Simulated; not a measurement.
## Cohesive energy of pyrite PtSb₂ at several levels of theory

No measured value is used here.

| level (code) | value (eV/atom) | cell (Å³/atom) |
|---|---|---|
| LDA | 5.31 | 22.07 |
| PBE | 4.11 | 23.45 |
| PBE-D3(BJ) | (withheld) | 22.60 |
| r²SCAN | 4.12 | 22.93 |

Task: Fill in the missing entries.

Result: 
- PBE-D3(BJ), value (eV/atom): 4.69

Density-functional levels without +SOC have no spin–orbit coupling, which shifts binding energies of heavy elements. LDA, PBE, PBE-D3(BJ): the free Pt atom was run with partly filled degenerate levels, which may not be its lowest state, so these cohesive energies may be too high. Under r²SCAN the atom's levels are wholly filled or empty. Each level is taken at its own relaxed cell. Cutoffs and k meshes differ between the levels. The program's density-functional and Hartree–Fock values are scalar-relativistic unless marked +SOC, with PAW data made under PBE.
